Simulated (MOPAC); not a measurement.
# C5H10O (3-methyl-2-butanone): PM6

What is the vertical ionisation energy of C5H10O (3-methyl-2-butanone) at PM6? 

The calculation is run with MOPAC 23.2.5.

1 further run of the same task is left out (set aside as unsound or not needed).

### Step 1. Starting point

The species is C5H10O (16 atoms), meant as a singlet with charge 0. As SMILES, `CC(=O)C(C)C`. Geometry: optimised at PM6. This is one conformer, not always the lowest.

Bond lengths: C1–C2 1.502 Å, C2–O3 1.211 Å, C2–C4 1.534 Å, C4–C5 1.529 Å, C4–C6 1.528 Å, C1–H7 1.099 Å, C1–H8 1.096 Å, C1–H9 1.100 Å, C4–H10 1.123 Å, C5–H11 1.097 Å, C5–H12 1.096 Å, C5–H13 1.097 Å, C6–H14 1.096 Å, C6–H15 1.097 Å, C6–H16 1.097 Å. Some angles: C1–C2–O3 121.6°, C1–C2–C4 118.1°, O3–C2–C4 120.3°, C2–C4–C5 109.7°, C2–C4–C6 110.9°, C5–C4–C6 112.2°, C2–C1–H7 110.8°, C2–C1–H8 112.6°, C2–C1–H9 111.0°, C2–C4–H10 106.9°.

### Step 2. The harmonic vibrations at PM6

job.mop

```
PM6 THERMO(200,600,200) FORCE AUX(PRECISION=6) THREADS=1
C5H10O

C     -0.612456 +1    -1.263989 +1     1.254066 +1
C      0.619528 +1    -0.453573 +1     0.970221 +1
O      1.609199 +1    -0.539321 +1     1.663116 +1
C      0.597258 +1     0.500059 +1    -0.231428 +1
C      0.584154 +1    -0.308096 +1    -1.529026 +1
C     -0.583371 +1     1.464905 +1    -0.139437 +1
H     -1.376991 +1    -0.650962 +1     1.750768 +1
H     -1.063347 +1    -1.677496 +1     0.344921 +1
H     -0.385705 +1    -2.101451 +1     1.930656 +1
H      1.548818 +1     1.096030 +1    -0.194048 +1
H      1.420889 +1    -1.016933 +1    -1.569023 +1
H     -0.343805 +1    -0.877095 +1    -1.653905 +1
H      0.677648 +1     0.352345 +1    -2.400155 +1
H     -1.546902 +1     0.950146 +1    -0.224859 +1
H     -0.542778 +1     2.207270 +1    -0.946554 +1
H     -0.579234 +1     2.016772 +1     0.808198 +1
```

Command:

```sh
$ mopac job.mop
```

job.out:

```text
MOPAC v23.2.5
PM6 CALCULATION RESULTS
[...]
           Empirical Formula: C5 H10 O  =    16 atoms
      MOLECULAR POINT GROUP   :   C1
[...]
 DIPOLE           X         Y         Z       TOTAL
 POINT-CHG.    -1.675    -3.133    -0.010     3.553
 HYBRID        -0.154     0.027    -0.007     0.157
 SUM           -1.830    -3.106    -0.017     3.605
          GRADIENT NORM =   0.12133
[...]
          ZERO POINT ENERGY      80.534 KCAL/MOL
[...]
 FREQUENCY            40.03         C  1 -- C  2         +11.0% (993.0%)      0.0%
[...]
 FREQUENCY            90.07         C  1 -- H  7         +33.0% (585.6%)      0.2%
[...]
 FREQUENCY          2704.58         C  6 -- H 14         +25.4% ( 51.4%)     99.6%
[...]
 FREQUENCY          2786.79         C  5 -- H 13         +23.0% ( 46.2%)     96.0%
[...]
 FREQUENCY          2787.76         C  1 -- H  8         +22.8% ( 46.0%)     96.0%
[...]
 FREQUENCY          2790.14         C  6 -- H 14         +16.5% ( 39.1%)     95.7%
[...]
   TEMP. (K)   PARTITION FUNCTION   H.O.F.    ENTHALPY  HEAT CAPACITY ENTROPY
                                   KCAL/MOL   CAL/MOLE    CAL/K/MOL  CAL/K/MOL
 298.00  VIB.     0.2010D+03                  3326.0572    21.6846    21.6998
         ROT.     0.1590D+06                   888.2803     2.9808    26.7809
         INT.     0.3196D+08                  4214.3375    24.6654    48.4806
         TRA.     0.7728D+27                  1480.4672     4.9680    39.2708
         TOT.                      -62.574    5694.8047    29.6335    87.7515
 200.00  VIB.     0.3077D+02                  1556.7331    14.6835    14.5926
         ROT.     0.8742D+05                   596.1613     2.9808    25.5922
[...]
           FORCE CONSTANT IN CARTESIAN COORDINATES (Millidynes/A)
    ATOM   CHEMICAL       X               Y               Z
   NUMBER   SYMBOL  FORCE CONSTANT  FORCE CONSTANT  FORCE CONSTANT
      1       C        7.275498        6.626201        5.982449
      2       C        9.929398       12.602040        3.344757
      3       O        4.500307       10.000586        0.320141
      4       C        6.874335        7.538710        7.468075
      5       C        6.354853        6.486352        6.922344
      6       C        6.423612        6.566479        6.819572
      7       H        1.132849        0.620930        3.490919
      8       H        1.244814        2.180203        1.884128
      9       H        1.203254        3.355421        0.776929
     10       H        3.897240        0.901160        0.828134
[...]
 * JOB ENDED NORMALLY *
[...]
```

Run time: 0.42 s. Hardware: 1 thread of Arm Neoverse N1, shared host.

### Step 3. The doublet cation: the energy at PM6

run.mop

```
DISP UHF DOUBLET CHARGE=1 1SCF PM6 AUX(PRECISION=9) THREADS=1
job C5H10O

C     -0.612456 1    -1.263989 1     1.254066 1
C      0.619528 1    -0.453573 1     0.970221 1
O      1.609199 1    -0.539321 1     1.663116 1
C      0.597258 1     0.500059 1    -0.231428 1
C      0.584154 1    -0.308096 1    -1.529026 1
C     -0.583371 1     1.464905 1    -0.139437 1
H     -1.376991 1    -0.650962 1     1.750768 1
H     -1.063347 1    -1.677496 1     0.344921 1
H     -0.385705 1    -2.101451 1     1.930656 1
H      1.548818 1     1.096030 1    -0.194048 1
H      1.420889 1    -1.016933 1    -1.569023 1
H     -0.343805 1    -0.877095 1    -1.653905 1
H      0.677648 1     0.352345 1    -2.400155 1
H     -1.546902 1     0.950146 1    -0.224859 1
H     -0.542778 1     2.207270 1    -0.946554 1
H     -0.579234 1     2.016772 1     0.808198 1
```

Command:

```sh
$ mopac run.mop
```

run.out:

```text
MOPAC v23.2.5
PM6 CALCULATION RESULTS
[...]
           Empirical Formula: C5 H10 O  =    16 atoms
      MOLECULAR POINT GROUP   :   C1
[...]
     SCF FIELD WAS ACHIEVED
[...]
                              SUM =        152.44347 KCAL/MOL = FINAL HEAT OF FORMATION
          TOTAL ENERGY            =      -1031.22287 EV
          ELECTRONIC ENERGY       =      -4342.16381 EV
          CORE-CORE REPULSION     =       3310.94094 EV
          COSMO AREA              =        135.32 SQUARE ANGSTROMS
          COSMO VOLUME            =        128.28 CUBIC ANGSTROMS
          IONIZATION POTENTIAL    =         16.950376 EV
          ALPHA SOMO LUMO (EV)    =        -16.950 -6.268
          BETA  SOMO LUMO (EV)    =        -17.032 -8.714
          NO. OF ALPHA ELECTRONS  =         18
          NO. OF BETA  ELECTRONS  =         17
          MOLECULAR WEIGHT        =         86.1334         POINT GROUP:  C1
[...]
                             CARTESIAN COORDINATES
   1    C       -0.612456000    -1.263989000     1.254066000
   2    C        0.619528000    -0.453573000     0.970221000
   3    O        1.609199000    -0.539321000     1.663116000
   4    C        0.597258000     0.500059000    -0.231428000
   5    C        0.584154000    -0.308096000    -1.529026000
   6    C       -0.583371000     1.464905000    -0.139437000
   7    H       -1.376991000    -0.650962000     1.750768000
   8    H       -1.063347000    -1.677496000     0.344921000
   9    H       -0.385705000    -2.101451000     1.930656000
  10    H        1.548818000     1.096030000    -0.194048000
  11    H        1.420889000    -1.016933000    -1.569023000
  12    H       -0.343805000    -0.877095000    -1.653905000
  13    H        0.677648000     0.352345000    -2.400155000
[...]
              NET ATOMIC CHARGES AND DIPOLE CONTRIBUTIONS
  ATOM NO.   TYPE          CHARGE      No. of ELECS.   s-Pop       p-Pop
    1          C          -0.498823        4.4988     1.10172     3.39710
    2          C           0.348618        3.6514     1.18326     2.46812
    3          O           0.121032        5.8790     1.87871     4.00026
    4          C          -0.019957        4.0200     1.11175     2.90821
    5          C          -0.492431        4.4924     1.09077     3.40167
    6          C          -0.491837        4.4918     1.09027     3.40157
    7          H           0.239486        0.7605     0.76051
    8          H           0.234897        0.7651     0.76510
    9          H           0.224352        0.7756     0.77565
   10          H           0.179719        0.8203     0.82028
   11          H           0.181499        0.8185     0.81850
   12          H           0.182888        0.8171     0.81711
[...]
 DIPOLE           X         Y         Z       TOTAL
 POINT-CHG.    -0.988    -0.735     0.538     1.343
 HYBRID         0.396    -0.197     0.496     0.664
 SUM           -0.592    -0.932     1.033     1.512
[...]
                    (S**2)  =    0.789400
[...]
 * JOB ENDED NORMALLY *
[...]
```

Wall time 0.04 s (1 thread of Arm Neoverse N1, shared host).

### Step 4. Outcome

Level: PM6.

| quantity | value |
| --- | --- |
| run 2, PM6: heat of formation | -62.6 kcal/mol |
| run 2, PM6: lowest harmonic wavenumber | 40 cm⁻¹ |
| run 2, PM6: highest harmonic wavenumber | 2790 cm⁻¹ |
| run 2, PM6: zero-point energy | 337.0 kJ/mol |
| doublet cation: total energy | -37.89674 Eh |
| doublet cation: HOMO energy (over α and β) | -16.95 eV |
| doublet cation: LUMO energy (over α and β) | -8.71 eV |
| doublet cation: heat of formation | 152.4 kcal/mol |
| doublet cation: ⟨S²⟩ | 0.789 |
| vertical ionisation energy (to the doublet cation) | 9.324 eV |

The vertical ionisation energy comes to 9.32 eV (900 kJ/mol). All 42 modes (run 2, PM6) are real, so the shape is a minimum at this level.
